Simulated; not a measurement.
Input for the program: R-PBE0/def2-TZVPP on SiO, 2S+1 = 1, a spin state set in the input, which need not be the lowest, a point of a bond scan (R = 1.514 Å).

Input:
```yaml
crystal:
  periodic: [false, false, false]
  atoms:
    - {symbol: O, position_ang: [0.00000000, 0.00000000, 0.00000000]}
    - {symbol: Si, position_ang: [0.00000000, 0.00000000, 1.51423400]}
basis:
  gaussian:
    orbitals: def2-TZVPP
    pivot_positions_ang: [[0.00000000, 0.00000000, 0.00000000], [0.00000000, 0.00000000, 1.51423400]]
hamiltonian:
  xc: {name: PBE0}
output: {forces: true, orbitals: {seedname: ./end}}
```

### Question
Predict the final total energy.

### Answer
-364.5583 hartree.
